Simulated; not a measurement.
Debugging a single point from an input written key by key of C₆H₈, SMILES C#CCC(=C)C (the Python package of the program (0.2.0)).

The script reads `input.yaml`:
```yaml
crystal:
  periodic: [false, false, false]
  atoms:
    - { symbol: C, position_ang: [2.5262, 1.0724, 0.6962] }
    - { symbol: C, position_ang: [1.7512, 0.2271, 0.3388] }
    - { symbol: C, position_ang: [0.8085, -0.813, -0.0991] }
    - { symbol: C, position_ang: [-0.6168, -0.3209, -0.0027] }
    - { symbol: C, position_ang: [-1.4748, -0.7978, 0.9157] }
    - { symbol: C, position_ang: [-1.0438, 0.7057, -1.016] }
    - { symbol: H, position_ang: [3.2105, 1.824, 1.0156] }
    - { symbol: H, position_ang: [1.0231, -1.1112, -1.132] }
    - { symbol: H, position_ang: [0.9505, -1.7104, 0.5155] }
    - { symbol: H, position_ang: [-2.5011, -0.4473, 0.9717] }
    - { symbol: H, position_ang: [-1.1717, -1.5449, 1.6433] }
    - { symbol: H, position_ang: [-0.4672, 1.6287, -0.9] }
    - { symbol: H, position_ang: [-2.1037, 0.9637, -0.9163] }
    - { symbol: H, position_ang: [-0.8909, 0.3239, -2.0307] }
basis:
  gaussian: { orbitals: def2-SVP }
hamiltonian:
  xc: b3lyp
geometry: 1
```

Script `run_deck.py`:
```python
"""C6H8 through the session interface."""

import logging
import sys

import dft

logging.basicConfig(stream=sys.stdout, format="%(name)s: %(message)s")
logger = logging.getLogger("dft_job")
logger.setLevel(logging.INFO)

session = dft.Session.from_deck("input.yaml")
data = session.plan(threads=1).execute().report

logger.info(f"E = {data['free_energy_ev']:.6f} eV = {data['free_energy_ev'] / 27.211386246:.7f} Ha")
print("converged:", data["converged"], " doubts:", data["published_state_doubts"] or "none")
symbols = ["C", "C", "C", "C", "C", "C", "H", "H", "H", "H", "H", "H", "H", "H"]
```

Running `python run_deck.py` prints:
```text
Traceback (most recent call last):
  File "run_deck.py", line 12, in <module>
    session = dft.Session.from_deck("input.yaml")
dft.RefusalError: YAML parse error: error: line 22 column 1: unknown field `geometry`, expected one of crystal, accuracy, basis, kpoints, hamiltonian, magnetization, projection, total_charge, correlation, batch, efield, external_charges, scf, relax, neb, saddle, md, ramp, phonons, dielectric, real_time, elastic, magnetic_configurations, gw, evaluate, workflow, output, checkpoint, execution
  --> <input>:22:1
   |
20 | hamiltonian:
21 |   xc: b3lyp
22 | geometry: 1
   | ^ unknown field `geometry`, expected one of crystal, accuracy, basis, kpoints, hamiltonian, magnetization, projection, total_charge, correlation, batch, efield, external_charges, scf, relax, neb, saddle, md, ramp, phonons, dielectric, real_time, elastic, magnetic_configurations, gw, evaluate, workflow, output, checkpoint, execution
```

Find the fault and give the corrected script.

The fault: unknown key. Mended:

```diff
--- input.yaml
+++ input.yaml
@@ -22 +21,0 @@
-geometry: 1
```

After the fix:

`python run_deck.py` gives:
```text
dft_job: E = -6345.529280 eV = -233.1938999 Ha
converged: True  doubts: none
```

Total energies depend on the basis set; only differences at equal settings carry meaning. The geometry is a force-field or estimated start, not a minimum of this method, and the basis set is short of its limit. Timing: 4.4 s on 1 thread of Arm Neoverse V1, with other jobs on the host, peak memory 0.27 GiB.
